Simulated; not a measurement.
Born–Oppenheimer molecular dynamics of AlClH3 (5 atoms, charge 0, multiplicity 2). It starts at the highest image of a converged band. Of that band: A vibrational analysis at the climbing image gives 2 clearly imaginary modes (529i, 387i cm⁻¹): a point of higher order. A lower path may pass nearby, or the ends, which weren't checked, may share the extra mode.

Theory: UKS CAM-B3LYP/def2-SVP.

| Quantity | Value |
| --- | --- |
| ensemble | NVE (velocity Verlet) |
| time step | 0.5 fs |
| steps asked | 200 |
| starting velocities drawn for | 300 K |
| seed | 4257 |

First frame:

```xyz
5
Properties=species:S:1:pos:R:3
Al 0.000 0.009 0.029
Cl 0.001 0.019 2.549
H 1.381 -0.012 -0.760
H -1.383 -0.011 -0.757
H 0.002 -0.005 4.009
```

Question: What does the run give?

Answer: The run went to its last step.

```
steps done                                               : 200
time covered                                             : 100 fs
mean temperature over the second half                    : 2011 K
spread of the potential energy over the second half      : 50.6 meV per atom
mean potential energy of the second half above the start : -132.6 meV per atom
```

The conserved energy stayed within 0.12 meV per atom of its start (net change -0.033 meV per atom), so the integration is sound. The kinetic energy rose, since the run started high on the potential surface and went downhill. It ends in pieces (AlClH2 + H), so much of that is their flight and rotation, not heat. A run of 0.1 ps of so small a system gives no equilibrium averages.

Question: What happens to the structure?

Answer: Between its relaxed ends the band would form Cl2–H5 and break Al1–Cl2. These pairs go: Cl2–H5 1.46 → 8.81 Å, Al1–Cl2 2.52 → 2.21 Å. In the last frame they stand as before the step (other bonds may differ from the relaxed reactants and products). It ends as AlClH2 + H. Pairs count as bonded within 1.25 times the sum of covalent radii (0.12 Å more for H–H). Another seed would give other details.

Question: How do temperature and energy run in time?

Answer: 
```tsv
time (fs)	T (K)	potential energy less start (eV)	conserved less start (meV/atom)
0	300	0.000	0.00
3	191	0.042	0.06
6	190	0.043	0.05
9	259	0.016	0.02
12	202	0.038	0.07
15	298	0.001	0.06
18	473	-0.067	0.03
21	654	-0.137	0.11
24	1232	-0.361	0.02
27	1807	-0.584	0.01
30	2296	-0.774	0.05
33	2858	-0.992	-0.03
36	3088	-1.081	-0.01
39	3026	-1.057	-0.01
42	2668	-0.918	-0.07
45	1830	-0.593	0.05
48	1253	-0.369	0.11
51	1323	-0.396	0.05
54	1788	-0.577	0.07
57	2577	-0.883	-0.05
60	3016	-1.053	-0.05
63	2986	-1.041	0.03
66	2858	-0.992	-0.01
69	2449	-0.833	0.01
72	1954	-0.641	0.07
75	1663	-0.529	0.01
78	1277	-0.379	0.07
81	1121	-0.318	0.07
84	1211	-0.353	0.01
87	1254	-0.369	0.09
90	1603	-0.505	0.03
93	1998	-0.658	0.02
96	2317	-0.782	0.07
99	2797	-0.968	-0.01
```

The run took 3.2 min on 1 thread of Intel(R) Xeon(R) 6975P-C (Granite Rapids), on a shared host, peak memory 0.15 GiB.
